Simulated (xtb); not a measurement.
**CH6Si2 (SMILES [SiH3][C][SiH3]): GFN2-xTB**

What is the vertical ionisation energy of CH6Si2 at GFN2-xTB? 

The calculation is run with xtb 6.7.1.

7 further runs of the same task are left out: 7 set aside as unsound or not needed.

## (1) The molecule

CH6Si2 has 9 atoms, charge 0, and is taken as a triplet. As SMILES, `[SiH3][C][SiH3]`. The coordinates come from a GFN2-xTB relaxation.

Bond lengths: Si1–C2 1.826 Å, C2–Si3 1.827 Å, Si1–H4 1.470 Å, Si1–H5 1.468 Å, Si1–H6 1.469 Å, Si3–H7 1.469 Å, Si3–H8 1.469 Å, Si3–H9 1.468 Å. Some angles: Si1–C2–Si3 179.4°, C2–Si1–H4 109.7°, C2–Si1–H5 109.8°, C2–Si1–H6 109.8°, C2–Si3–H7 109.7°, C2–Si3–H8 109.7°, C2–Si3–H9 109.6°, H4–Si1–H5 109.2°, H4–Si1–H6 109.2°, H5–Si1–H6 109.2°.

## (2) Energy and forces at GFN2-xTB

mol.xyz reads:

```xyz
9

Si    -0.87140     1.22765    -1.03307
C     -0.00549     0.00160     0.00752
Si     0.87194    -1.22800     1.03450
H     -1.92180     0.55926    -1.81442
H      0.08275     1.86330    -1.95007
H     -1.48275     2.25786    -0.18308
H      2.29339    -1.25693     0.66686
H      0.28889    -2.55869     0.81987
H      0.74447    -0.86604     2.45188
```

Launch:

```bash
$ xtb mol.xyz --gfn 2 --grad --json -u 2 > xtb.out 2> xtb.err
```

Standard output:

```text
* xtb version 6.7.1
[...]
          :  # basis functions                  30          :
[...]
          :  # electrons                        18          :
[...]
          :  Hamiltonian                  GFN2-xTB          :
[...]
          :  net charge                          0          :
          :  unpaired electrons                  2          :
[...]
   *** convergence criteria satisfied after 12 iterations ***
[...]
         ::                     SUMMARY                     ::
         :::::::::::::::::::::::::::::::::::::::::::::::::::::
         :: total energy              -8.491947995550 Eh    ::
         :: gradient norm              0.000788748408 Eh/a0 ::
         :: HOMO-LUMO gap              4.080910554047 eV    ::
         ::.................................................::
         :: SCC energy                -8.585063325575 Eh    ::
         :: -> isotropic ES            0.015832615374 Eh    ::
         :: -> anisotropic ES          0.003597547502 Eh    ::
         :: -> anisotropic XC          0.008754293540 Eh    ::
         :: -> dispersion             -0.004972786097 Eh    ::
         :: repulsion energy           0.093115330025 Eh    ::
         :: add. restraining           0.000000000000 Eh    ::
         :: total charge              -0.000000000000 e     ::
         :::::::::::::::::::::::::::::::::::::::::::::::::::::
[...]
        10        1.0000           -0.3395436              -9.2395 (HOMO)
        11                         -0.1895729              -5.1585 (LUMO)
[...]
     #   Z          covCN         q      C6AA      α(0)
     1  14          3.633     0.418    99.718    19.155
     2   6          1.765    -0.210    37.438     9.893
     3  14          3.634     0.418    99.714    19.154
     4   1          0.916    -0.105     5.736     3.746
     5   1          0.917    -0.104     5.720     3.741
     6   1          0.917    -0.105     5.726     3.743
     7   1          0.917    -0.104     5.720     3.741
     8   1          0.917    -0.104     5.722     3.741
     9   1          0.917    -0.104     5.722     3.741
[...]
     #   Z sym  total        # sym  WBO       # sym  WBO       # sym  WBO
 ---------------------------------------------------------------------------
     1  14      3.886 --     2      1.189     6      0.872     5      0.872
                             4      0.871
     2   6      2.706 --     1      1.189     3      1.189
     3  14      3.885 --     2      1.189     9      0.872     8      0.872
                             7      0.872
     4   1      0.988 --     1      0.871
     5   1      0.988 --     1      0.872
     6   1      0.988 --     1      0.872
     7   1      0.988 --     3      0.872
     8   1      0.988 --     3      0.872
     9   1      0.988 --     3      0.872
 ---------------------------------------------------------------------------
[...]
molecular dipole:
                 x           y           z       tot (Debye)
 q only:        0.004      -0.002       0.001
   full:        0.007      -0.003      -0.001       0.018
molecular quadrupole (traceless):
[...]
          | TOTAL ENERGY               -8.491947995550 Eh   |
          | GRADIENT NORM               0.000788748408 Eh/α |
          | HOMO-LUMO GAP               4.080910554047 eV   |
           -------------------------------------------------
[...]
```

Standard error:

```text
normal termination of xtb
```

Wall time 0.026 s (1 thread of Arm Neoverse V1, shared host).

## (3) The doublet cation at the same level

struc.xyz reads:

```xyz
9

Si    -0.87140000     1.22765000    -1.03307000
C     -0.00549000     0.00160000     0.00752000
Si     0.87194000    -1.22800000     1.03450000
H     -1.92180000     0.55926000    -1.81442000
H      0.08275000     1.86330000    -1.95007000
H     -1.48275000     2.25786000    -0.18308000
H      2.29339000    -1.25693000     0.66686000
H      0.28889000    -2.55869000     0.81987000
H      0.74447000    -0.86604000     2.45188000
```

Launch:

```bash
$ xtb struc.xyz --chrg 1 -u 1 --json --gfn 2 --grad > out.txt
```

Standard output:

```text
* xtb version 6.7.1
[...]
          :  # basis functions                  30          :
[...]
          :  # electrons                        17          :
[...]
          :  Hamiltonian                  GFN2-xTB          :
[...]
          :  net charge                          1          :
          :  unpaired electrons                  1          :
[...]
   *** convergence criteria satisfied after 14 iterations ***
[...]
         ::                     SUMMARY                     ::
         :::::::::::::::::::::::::::::::::::::::::::::::::::::
         :: total energy              -8.038526723722 Eh    ::
         :: gradient norm              0.025761043661 Eh/a0 ::
         :: HOMO-LUMO gap              0.000746968872 eV    ::
         ::.................................................::
         :: SCC energy                -8.131642053747 Eh    ::
         :: -> isotropic ES            0.108222194263 Eh    ::
         :: -> anisotropic ES         -0.012970355732 Eh    ::
         :: -> anisotropic XC          0.011103200011 Eh    ::
         :: -> dispersion             -0.003532934371 Eh    ::
         :: repulsion energy           0.093115330025 Eh    ::
         :: add. restraining           0.000000000000 Eh    ::
         :: total charge               0.999999999993 e     ::
         :::::::::::::::::::::::::::::::::::::::::::::::::::::
[...]
         9        0.5036           -0.5625848             -15.3087 (HOMO)
        10        0.4964           -0.5625573             -15.3080 (LUMO)
[...]
     #   Z          covCN         q      C6AA      α(0)
     1  14          3.633     0.467    98.487    19.036
     2   6          1.765    -0.117    34.530     9.501
     3  14          3.634     0.467    98.482    19.036
     4   1          0.916     0.030     2.583     2.514
     5   1          0.917     0.030     2.583     2.514
     6   1          0.917     0.030     2.583     2.514
     7   1          0.917     0.030     2.583     2.514
     8   1          0.917     0.030     2.583     2.514
     9   1          0.917     0.030     2.583     2.514
[...]
     #   Z sym  total        # sym  WBO       # sym  WBO       # sym  WBO
 ---------------------------------------------------------------------------
     1  14      3.611 --     2      1.124     6      0.799     5      0.798
                             4      0.798
     2   6      2.869 --     1      1.124     3      1.123     4      0.104
                             9      0.104     6      0.104     8      0.104
                             5      0.104     7      0.104
     3  14      3.611 --     2      1.123     9      0.798     8      0.798
                             7      0.798
     4   1      0.961 --     1      0.798     2      0.104
     5   1      0.961 --     1      0.798     2      0.104
     6   1      0.961 --     1      0.799     2      0.104
     7   1      0.961 --     3      0.798     2      0.104
     8   1      0.961 --     3      0.798     2      0.104
     9   1      0.961 --     3      0.798     2      0.104
[...]
molecular dipole:
                 x           y           z       tot (Debye)
 q only:        0.002      -0.001      -0.001
   full:        0.004      -0.002      -0.002       0.013
molecular quadrupole (traceless):
[...]
          | TOTAL ENERGY               -8.038526723722 Eh   |
          | GRADIENT NORM               0.025761043661 Eh/α |
          | HOMO-LUMO GAP               0.000746968872 eV   |
           -------------------------------------------------
[...]
```

Standard error:

```text
normal termination of xtb
```

Run time: 0.026 s. Hardware: 1 thread of Arm Neoverse V1, shared host.

## (4) Results

Level: GFN2-xTB.

| quantity | value |
| --- | --- |
| triplet CH6Si2: total energy | -8.49195 Eh |
| triplet CH6Si2: dipole moment | 0.02 D |
| triplet CH6Si2: HOMO energy (partly filled) | -9.24 eV |
| triplet CH6Si2: LUMO energy | -5.16 eV |
| triplet CH6Si2: dispersion energy | -13.06 kJ/mol |
| triplet CH6Si2: largest force on an atom | 0.025 eV/Å |
| triplet CH6Si2: mean polarisability (D4 model) | 70.7 bohr³ |
| doublet cation: total energy | -8.03853 Eh |
| doublet cation: HOMO energy (partly filled) | -15.31 eV |
| doublet cation: LUMO energy | -15.31 eV |
| doublet cation: dispersion energy | -9.28 kJ/mol |
| doublet cation: largest force on an atom | 0.841 eV/Å |
| doublet cation: mean polarisability (D4 model) | 62.7 bohr³ |
| vertical ionisation energy (to the doublet cation) | 12.338 eV |

In words: The vertical ionisation energy comes to 12.34 eV (1190 kJ/mol). xTB total energies overstate such differences by several eV unless an empirical shift is taken off; none is applied here. Mulliken charges (triplet CH6Si2) run from -0.21 on C2 to +0.42 on Si1.
